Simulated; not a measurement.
We consider cubic perovskite CsSnBr3, described by r²SCAN+rVV10 (PAW).

Run with plane-wave cutoff 560 eV, 6×6×6 k mesh, Fermi–Dirac smearing 0.01 eV, scalar-relativistic PAW data made under PBE.

Cell (relaxed at this level):

```
CELL_PARAMETERS angstrom
      5.77562     0.00000     0.00000
      0.00000     5.77562     0.00000
      0.00000     0.00000     5.77562
ATOMIC_POSITIONS crystal
  Cs 0.00000 0.00000 0.00000
  Sn 0.50000 0.50000 0.50000
  Br 0.50000 0.00000 0.50000
  Br 0.00000 0.50000 0.50000
  Br 0.50000 0.50000 0.00000
```

Task: What does this level give for the bulk modulus B0, band gap, direct gap at Γ and pressure derivative B′ of the bulk modulus?

Result: 
bulk modulus B0: 23.9 GPa
band gap: 0.46 eV
direct gap at Γ: 5.72 eV
pressure derivative B′ of the bulk modulus: 4.6

Note: the relaxation could not lower the start's symmetry, so the cell can be a saddle point above a distorted one.

Spin–orbit coupling is not included.

Computing time: roughly 4 core-minutes.
